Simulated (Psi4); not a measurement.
**HF/STO-3G run of H2S (hydrogen sulfide)**

What is the energy change on altering one bond length of H2S (hydrogen sulfide) at HF/STO-3G? 

Program for the calculation: Psi4 1.11.

**1. The system as given**

H2S has 3 atoms, charge 0, and is taken as a singlet. As SMILES, `S`. Geometry: relaxed at PBE0-D4/def2-TZVP.

Bond lengths: S1–H2 1.341 Å, S1–H3 1.341 Å. Angles: H2–S1–H3 92.3°.

**2. Energy and forces at HF/STO-3G**

The input, run.py:

```python
import psi4

psi4.set_memory('1600 MB')
psi4.set_num_threads(1)
psi4.set_output_file('output.dat', False)

molecule = psi4.geometry("""
0 1
S      0.495500    -0.280600     0.243900
H      0.097900     0.997700     0.162400
H     -0.593400    -0.717100    -0.406300
symmetry c1
""")

psi4.set_options({
    'basis': 'STO-3G',
    'puream': True,
    'e_convergence': 1e-09,
    'd_convergence': 1e-08,
    'scf_type': 'pk',
})

e = psi4.gradient("scf")
print('gradient / Eh bohr^-1')
print(e.np.round(6))
```

Command:

```console
python run.py
```

output.dat:

```text
[...]
  Running in c1 symmetry.
[...]
  Nuclear repulsion =   12.899079478906822
[...]
  Multiplicity = 1
[...]
  Nalpha       = 9
  Nbeta        = 9
[...]
    Number of basis functions: 11
[...]
   @RHF iter   1:  -394.28412067901098   -6.73470e-01   1.47495e-02 ADIIS/DIIS
[...]
   @RHF iter   7:  -394.31140890486523   -1.64846e-12   3.51251e-10 DIIS
[...]
    Orbital Energies [Eh]
    ---------------------
    Doubly Occupied:
       1A    -90.745458     2A     -8.647708     3A     -6.280157
       4A     -6.278046     5A     -6.274608     6A     -0.894136
       7A     -0.502308     8A     -0.393788     9A     -0.277528
[...]
  @RHF Final Energy:  -394.31140890486523
   => Energetics <=
    Nuclear Repulsion Energy =             12.8990794789068222
    One-Electron Energy =                -573.8335020457676592
    Two-Electron Energy =                 166.6230136619955431
    Total Energy =                       -394.3114089048652886
[...]
 Multipole Moments:
 ------------------------------------------------------------------------------------
     Multipole            Electronic (a.u.)      Nuclear  (a.u.)        Total (a.u.)
 ------------------------------------------------------------------------------------
 L = 1.  Multiply by 2.5417464519 to convert [e a0] to [Debye]
 Dipole X            :          1.1032851           -1.4581145           -0.3548294
 Dipole Y            :         -0.5637026            0.7450325            0.1813298
 Dipole Z            :          0.0000000            0.0000000            0.0000000
 Magnitude           :                                                    0.3984776
[...]
  -Total Gradient:
     Atom            X                  Y                   Z
    ------   -----------------  -----------------  -----------------
       1        0.011755623367    -0.005959369225     0.000000000000
       2       -0.002966528247     0.008632150786     0.000000000000
       3       -0.008789095119    -0.002672781561    -0.000000000000
[...]
```

The script printed:

```text
gradient / Eh bohr^-1
[[ 0.011756 -0.005959  0.      ]
 [-0.002967  0.008632  0.      ]
 [-0.008789 -0.002673 -0.      ]]
```

Wall time 2.2 s (1 thread of AMD EPYC 7R43 (Zen 3), shared host); peak memory 0.17 GiB.

**3. The distorted shape at the same level**

The input, input.json:

```json
{
 "schema_name": "qcschema_input",
 "schema_version": 1,
 "molecule": {
  "schema_name": "qcschema_molecule",
  "schema_version": 2,
  "symbols": ["S", "H", "H"],
  "geometry": [1.55360432, -0.28282586, 0.82947261, 0.80224921, 2.13281104, 0.67545993, -1.12136348, -1.3551226, -0.76779572],
  "molecular_charge": 0,
  "molecular_multiplicity": 1,
  "fix_symmetry": "c1"
 },
 "driver": "gradient",
 "model": {
  "method": "hf",
  "basis": "STO-3G"
 },
 "keywords": {
  "puream": true,
  "e_convergence": 1e-09,
  "d_convergence": 1e-08,
  "scf_type": "pk"
 }
}
```

Command:

```console
psi4 --qcschema input.json -n 1 --memory 1600MB
```

stdout:

```text
[...]
  Running in c1 symmetry.
[...]
  Nuclear repulsion =   11.404936199742313
[...]
  Multiplicity = 1
[...]
  Nalpha       = 9
  Nbeta        = 9
[...]
    Number of basis functions: 11
[...]
   @RHF iter   1:  -394.20555006271189   -7.98734e-01   1.56750e-02 DIIS/ADIIS
[...]
   @RHF iter   9:  -394.23989576972434    2.27374e-13   1.89546e-10 DIIS
[...]
    Orbital Energies [Eh]
    ---------------------
    Doubly Occupied:
       1A    -90.745502     2A     -8.648038     3A     -6.279951
       4A     -6.278133     5A     -6.274953     6A     -0.856042
       7A     -0.450582     8A     -0.355963     9A     -0.274590
[...]
  @RHF Final Energy:  -394.23989576972434
   => Energetics <=
    Nuclear Repulsion Energy =             11.4049361997423127
    One-Electron Energy =                -570.9621557570827690
    Two-Electron Energy =                 165.3173237876160897
    Total Energy =                       -394.2398957697243418
[...]
 Multipole Moments:
 ------------------------------------------------------------------------------------
     Multipole            Electronic (a.u.)      Nuclear  (a.u.)        Total (a.u.)
 ------------------------------------------------------------------------------------
 L = 1.  Multiply by 2.5417464519 to convert [e a0] to [Debye]
 Dipole X            :          1.5554970           -1.7931304           -0.2376334
 Dipole Y            :         -0.4050116            0.6291489            0.2241372
 Dipole Z            :          0.0000000           -0.0000000            0.0000000
 Magnitude           :                                                    0.3266606
[...]
  -Total Gradient:
     Atom            X                  Y                   Z
    ------   -----------------  -----------------  -----------------
       1        0.130522379015     0.040061810078    -0.000000000000
       2       -0.000586221366     0.005787203725     0.000000000000
       3       -0.129936157650    -0.045849013802     0.000000000000
[...]
```

The result, in JSON:

```text
{
 "driver": "gradient",
 "model": {
  "method": "hf",
  "basis": "STO-3G"
 },
 "success": true,
 "return_result": [0.1305223790151322, 0.04006181007753229, -3.06809506216997e-16, -0.0005862213657750887, 0.005787203724672507, 8.756693656299464e-17, -0.12993615764989125, -0.04584901380234967, 2.1924256965394811e-16],
 "properties": {
  "calcinfo_nbasis": 11,
  "calcinfo_nmo": 11,
  "calcinfo_nalpha": 9,
  "calcinfo_nbeta": 9,
  "calcinfo_natom": 3,
  "nuclear_repulsion_energy": 11.404936199742313,
  "return_energy": -394.23989576972434,
  "return_gradient": [0.1305223790151322, 0.04006181007753229, -3.06809506216997e-16, -0.0005862213657750887, 0.005787203724672507, 8.756693656299464e-17, -0.12993615764989125, -0.04584901380234967, 2.1924256965394811e-16],
  "scf_one_electron_energy": -570.9621557570828,
  "scf_two_electron_energy": 165.3173237876161,
  "scf_dipole_moment": [-0.23763338584486116, 0.22413723779498923, 1.2326615882355735e-15],
  "scf_total_energy": -394.23989576972434,
  "scf_total_gradient": [0.1305223790151322, 0.04006181007753229, -3.06809506216997e-16, -0.0005862213657750887, 0.005787203724672507, 8.756693656299464e-17, -0.12993615764989125, -0.04584901380234967, 2.1924256965394811e-16],
  "scf_iterations": 9
 }
}
```

Run time: 2.3 s. Hardware: 1 thread of AMD EPYC 7R43 (Zen 3), shared host; peak memory 0.17 GiB.

**4. Outcome**

At HF/STO-3G:

| quantity | value |
| --- | --- |
| first shape: total energy | -394.31141 Eh |
| first shape: dipole moment | 1.01 D |
| first shape: HOMO energy | -7.55 eV |
| first shape: LUMO energy | 12.67 eV |
| first shape: HOMO–LUMO gap | 20.22 eV |
| first shape: largest force on an atom | 0.678 eV/Å |
| distorted shape: total energy | -394.23990 Eh |
| distorted shape: dipole moment | 0.83 D |
| distorted shape: HOMO energy | -7.47 eV |
| distorted shape: LUMO energy | 7.72 eV |
| distorted shape: HOMO–LUMO gap | 15.19 eV |
| distorted shape: largest force on an atom | 7.085 eV/Å |
| energy change with the S1–H3 bond stretched from 1.341 to 1.744 Å | 1.946 eV |

What this shows: With the S1–H3 bond stretched from 1.341 to 1.744 Å the energy rises by 1.95 eV (45 kcal/mol). The first shape isn't relaxed at this level, so the change isn't measured from a minimum. The minimal basis adds a large error of its own. The largest force (first shape) is 0.68 eV/Å: the shape isn't a stationary point for this species at this level.
